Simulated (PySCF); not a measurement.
Species: C5H8.
Structure used (PBE0-D3(BJ)/def2-TZVP), in Å, numbered top down from 1:
```xyz
13
C5H8 angstrom
C      2.1425   -0.8132   -0.9424
C      0.9791   -0.5866   -0.3320
C      0.2324    0.6465   -0.4664
C     -0.9338    0.9391    0.1189
C     -1.7240    0.0766    1.0404
H      2.5952   -0.0649   -1.5853
H      2.6765   -1.7473   -0.8199
H      0.5646   -1.3627    0.3047
H      0.6806    1.3977   -1.1126
H     -1.3627    1.9164   -0.0884
H     -1.7350    0.4990    2.0510
H     -1.3392   -0.9406    1.1073
H     -2.7670    0.0222    0.7156
```

Computed, not measured: TDDFT CAM-B3LYP/aug-cc-pVTZ, vertical, gas phase, core orbitals frozen in the response (PySCF). Isolated species at its PBE0-D3(BJ)/def2-TZVP geometry (one conformer only).

Orbital energies (eV): HOMO-3 -11.92, HOMO-2 -10.83, HOMO-1 -10.51, HOMO -7.72, LUMO 0.30, LUMO+1 0.32, LUMO+2 0.53.

Lowest singlets, with some entries withheld (?).

```tsv
state	ν̃ (cm⁻¹)	f	main configurations (H = HOMO, L = LUMO)
S1	45440	?	H→L+1 (90%)
S2	46080	?	H→L (76%)
S3	48520	?	H→L+3 (66%), H→L+2 (18%)
S4	50170	?	H→L+2 (69%), H→L+3 (15%)
S5	53630	?	H→L+4 (84%)
S6	55340	?	H→L+5 (86%)
S7	55800	?	H→L+6 (86%)
S8	56750	?	H→L+9 (51%), H→L+10 (16%), H→L+11 (13%)
S9	58440	?	H-2→L+1 (56%), H→L+7 (18%), H→L+10 (11%)
S10	58640	?	H-2→L+1 (34%), H→L+7 (31%), H→L+10 (16%)
```

Q: Supply the missing values.

A: 
- S1: f = 0.678
- S2: f = 0.0046
- S3: f = 0.017
- S4: f = 0.0083
- S5: f = 0.031
- S6: f = 0.0018
- S7: f = 0.0052
- S8: f = 0.051
- S9: f = 0.0016
- S10: f = 0.0009

Q: Where do the lowest triplets lie (Tamm–Dancoff)?

A: T1 3.18 eV, H→L+1 (87%); T2 5.10 eV, H-1→L+1 (47%), H→L+24 (14%), H→L+9 (13%); T3 5.68 eV, H→L (77%); T4 5.98 eV, H→L+3 (62%), H→L+2 (20%). E(S1) − E(T1) = +2.45 eV.

Q: Which level carries the most intensity, and what share of the listed sum of f?

A: S1, with f = 0.678 of 0.799, 85%.

Q: What is the mean static polarisability from the same response equations?

A: 69.8 au (10.34 Å³), with principal values 46.2, 57.3 and 105.8 au.

Time and hardware: the TDDFT CAM-B3LYP/aug-cc-pVTZ run behind this (13 atoms in its input) needed 41 s (wall time) on 2 threads of Intel Xeon Platinum 8375C, with a peak memory of 2 GiB. The host was shared, so the time is rough.
